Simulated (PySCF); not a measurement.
Molecule: SMILES O=c1c(O)c1F, C$_{3}$HFO$_{2}$.

Geometry (Å), atoms numbered from 1 in this order:
```xyz
7

O    -2.1474   -0.4907    0.1406
C    -1.0204   -0.1209    0.2510
C     0.3426   -0.0546   -0.2497
O     1.2919   -0.3220   -1.1210
C     0.0368    0.5604    0.9133
F     0.5403    1.2868    1.8986
H     0.9594   -0.8541   -1.8599
```

Frames of a GFN2-xTB Langevin trajectory at 400 K; GIAO PBE0/pcSseg-1 shieldings in PySCF, gas phase, non-relativistic; equivalent atoms averaged within each frame.

References, each an isolated molecule treated in the same way: 17O (336.08 ppm) vs H2O; 13C (186.93 ppm), 1H (31.72 ppm) vs TMS; 19F (170.95 ppm) vs CFCl3. The references are static minima.

**Question.** How do the shifts (ppm) fluctuate along the trajectory?

**Answer.** 
```csv
time (fs),O1,O4,C5,C2,C3,F6,H7
250,266.3,132.5,145.9,136.4,132.3,-104.8,5.38
425,273.9,131.3,136.3,141.5,136.7,-109.5,6.14
625,282.6,144.6,131.0,140.4,153.5,-64.0,6.51
800,267.6,148.9,138.1,134.1,151.8,-85.0,6.29
1000,277.5,144.7,138.8,138.9,150.5,-105.3,5.90
mean of frames,273.6,140.4,138.0,138.3,145.0,-93.7,6.04
standard deviation,6.8,8.0,5.4,3.0,9.7,19.1,0.43
```

5 frames give an uncertainty of the mean of about the standard deviation over 2.2 at best, since frames this close in time may not be independent; classical motion lacks zero-point vibration, and the reference would need the same averaging.

Cost: 5 timed runs behind this (PBE0/pcSseg-1 NMR shielding; inputs of 7 atoms) took 7 to 7.5 s of wall time each (median 7.1 s), on one thread of Intel Xeon Platinum 8259CL. The hosts were shared with other jobs, which can slow a run.
